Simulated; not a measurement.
Rutile PbO2, treated with PBE-D4 (PAW).

Run with plane-wave cutoff 520 eV, 12×12×16 k mesh (along the axes of the cell as run), Fermi–Dirac smearing 0.05 eV, scalar-relativistic PAW data made under PBE.

The cell is scaled about its equilibrium volume:

Shape and atoms are relaxed at each volume.

```json
[
 {"V (Å³/atom)": "13.885", "P (GPa)": "5.43", "direct gap at Γ (eV)": "0.664", "smallest gap on the k mesh (eV)": "0.002", "c (Å)": "3.431"},
 {"V (Å³/atom)": "14.175", "P (GPa)": "2.54", "direct gap at Γ (eV)": "0.655", "smallest gap on the k mesh (eV)": "0.030", "c (Å)": "3.437"},
 {"V (Å³/atom)": "14.464", "P (GPa)": "0.00", "direct gap at Γ (eV)": "0.646", "smallest gap on the k mesh (eV)": "0.028", "c (Å)": "3.442"},
 {"V (Å³/atom)": "14.753", "P (GPa)": "-2.20", "direct gap at Γ (eV)": "0.638", "smallest gap on the k mesh (eV)": "0.021", "c (Å)": "3.446"},
 {"V (Å³/atom)": "15.042", "P (GPa)": "-4.12", "direct gap at Γ (eV)": "0.629", "smallest gap on the k mesh (eV)": "0.013", "c (Å)": "3.449"}
]
```

The smallest gap on the k mesh (0.03 eV at the equilibrium volume) lies away from Γ. It is smaller than the smearing width and changes unevenly with volume, so it reflects where the mesh points fall and doesn't show a true band gap: the bands can meet between mesh points, and PBE tends to make this oxide a semimetal.

Note: the bulk modulus comes from volumes at which shape and atoms were relaxed.

Spin–orbit coupling is not included.

The program is an electronic-structure code.
